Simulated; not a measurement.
C3H3N, SMILES `C[C]C#N` (charge 0, multiplicity 1).

Z-matrix (Å, degrees):
```
C
C 1 1.3787
N 2 1.1691 1 172.93
C 1 1.4587 2 118.26 3 175.57
H 4 1.0895 1 113.07 2 -159.61
H 4 1.0945 5 112.38 1 -136.25
H 4 1.1101 5 105.17 6 -115.30
```
Charge 0, spin multiplicity 1.

Give the natural occupations of the active orbitals, the CASSCF energy and the corrected energy for frozen-core SC-NEVPT2@CASSCF(2e,2o)/cc-pVTZ // B3LYP-D3(BJ)/def2-TZVP.


```json
{
  "natural_occupations": "1.92, 0.08",
  "CASSCF energy": "-169.7542 Ha",
  "corrected_energy": "-170.3602 Ha"
}
```
